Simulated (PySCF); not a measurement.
Simulated outer-valence photoelectron spectrum of `C(=O)C#CC#C`. The calculation used EOM-IP-CCSD/aug-cc-pVDZ in PySCF, restricted Hartree–Fock reference, 6 core orbitals frozen, non-relativistic, gas phase, PBE0-D3(BJ)/def2-SVP geometry.

Each root has a Gaussian of 0.3 eV full width with its one-hole share as area; cross sections and vibrations are left out, and the highest printed point is 100.

```json
{"ionisation energy (eV)": "10.0", "intensity": "0"}
{"ionisation energy (eV)": "10.2", "intensity": "14"}
{"ionisation energy (eV)": "10.4", "intensity": "100"}
{"ionisation energy (eV)": "10.6", "intensity": "100"}
{"ionisation energy (eV)": "10.8", "intensity": "25"}
{"ionisation energy (eV)": "11.0", "intensity": "1"}
{"ionisation energy (eV)": "11.2", "intensity": "0"}
{"ionisation energy (eV)": "11.4", "intensity": "0"}
{"ionisation energy (eV)": "11.6", "intensity": "0"}
{"ionisation energy (eV)": "11.8", "intensity": "0"}
{"ionisation energy (eV)": "12.0", "intensity": "0"}
{"ionisation energy (eV)": "12.2", "intensity": "0"}
{"ionisation energy (eV)": "12.4", "intensity": "0"}
{"ionisation energy (eV)": "12.6", "intensity": "0"}
{"ionisation energy (eV)": "12.8", "intensity": "16"}
{"ionisation energy (eV)": "13.0", "intensity": "81"}
{"ionisation energy (eV)": "13.2", "intensity": "55"}
{"ionisation energy (eV)": "13.4", "intensity": "5"}
{"ionisation energy (eV)": "13.6", "intensity": "0"}
{"ionisation energy (eV)": "13.8", "intensity": "0"}
{"ionisation energy (eV)": "14.0", "intensity": "0"}
{"ionisation energy (eV)": "14.2", "intensity": "0"}
{"ionisation energy (eV)": "14.4", "intensity": "7"}
{"ionisation energy (eV)": "14.6", "intensity": "44"}
{"ionisation energy (eV)": "14.8", "intensity": "24"}
{"ionisation energy (eV)": "15.0", "intensity": "1"}
{"ionisation energy (eV)": "15.2", "intensity": "0"}
{"ionisation energy (eV)": "15.4", "intensity": "0"}
{"ionisation energy (eV)": "15.6", "intensity": "1"}
{"ionisation energy (eV)": "15.8", "intensity": "25"}
{"ionisation energy (eV)": "16.0", "intensity": "44"}
{"ionisation energy (eV)": "16.2", "intensity": "7"}
{"ionisation energy (eV)": "16.4", "intensity": "0"}
{"ionisation energy (eV)": "16.6", "intensity": "0"}
{"ionisation energy (eV)": "16.8", "intensity": "0"}
{"ionisation energy (eV)": "17.0", "intensity": "0"}
{"ionisation energy (eV)": "17.2", "intensity": "4"}
{"ionisation energy (eV)": "17.4", "intensity": "39"}
{"ionisation energy (eV)": "17.6", "intensity": "32"}
{"ionisation energy (eV)": "17.8", "intensity": "2"}
```

Where are the maxima, and how many lines lie under the curve?

5 maxima, at 10.5, 13.1, 14.7, 15.9 and 17.5 eV, from 8 lines. At this width some lines have no maximum of their own.

List the lines with their holes.

```csv
E (eV),leading hole (HF orbital),area,Koopmans (eV)
10.44,HOMO,0.96,10.47
10.47,HOMO-1,0.96,10.47
10.64,HOMO-2,0.94,12.74
13.01,HOMO-3,0.93,13.62
13.12,HOMO-4,0.93,13.87
14.65,HOMO-5,0.90,15.60
15.95,HOMO-6,0.92,18.38
17.48,HOMO-7,0.91,19.73
```

The widest gap, 2.37 eV, lies between 10.64 and 13.01 eV. Only orbitals with −ε under 21 eV, eight at most, were ionised, so the high end of the curve may lack lines.

Time and hardware: the PySCF run behind this (8 atoms in its input) took 6.2 min (wall time) on one thread of Arm Neoverse V2, with a peak memory of 2.9 GiB. The host was shared, so the time is rough.
